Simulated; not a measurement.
The first iterations of a band of H$_{4}$OSi (6 atoms, charge 0, multiplicity 1).

Method: UKS r2SCAN-D4/def2-SVP.

- movable images: 7
- climbing image: yes
- spring: 5.0 eV/Å²
- optimiser: quadratic models (default)
- start path: through a guess of the saddle point
- force threshold: 0.05 eV/Å
- iteration limit: 60
- end points: relaxed

First end point:

```xyz
6
Properties=species:S:1:pos:R:3
Si -0.351 0.036 0.179
H -0.750 1.059 -0.839
O 1.194 -0.515 -0.124
H 1.645 -0.136 -0.884
H -1.319 -1.097 0.132
H -0.419 0.652 1.536
```

Last end point:

```xyz
6
Properties=species:S:1:pos:R:3
Si -0.085 -0.544 0.732
H -0.098 1.242 -1.485
O 1.280 -1.252 0.739
H 0.577 0.893 -1.482
H -1.297 -1.062 0.032
H -0.378 0.723 1.464
```

| iteration | highest image above the first end (eV) | largest band force component (eV/Å) |
| --- | --- | --- |
| 1 | 3.119 | 2.994 |
| 2 | 3.129 | 1.722 |

Problem. Does the band converge within its limit, and where does its top end?

Solution. The run converged. It ended after 8 iterations with the highest image 2.893 eV above the first end. Neighbouring images differ by up to 1.3 eV, so the band resolves the path poorly. A vibrational analysis at the climbing image gives one clearly imaginary mode, 1319i cm⁻¹: a first-order saddle point. The orbitals stay closed-shell, which can raise the energy where a bond breaks towards radicals; this wasn't checked here.

Time of the run: 95 s on 2 threads of Arm Neoverse V1, on a shared host, peak memory 0.14 GiB.
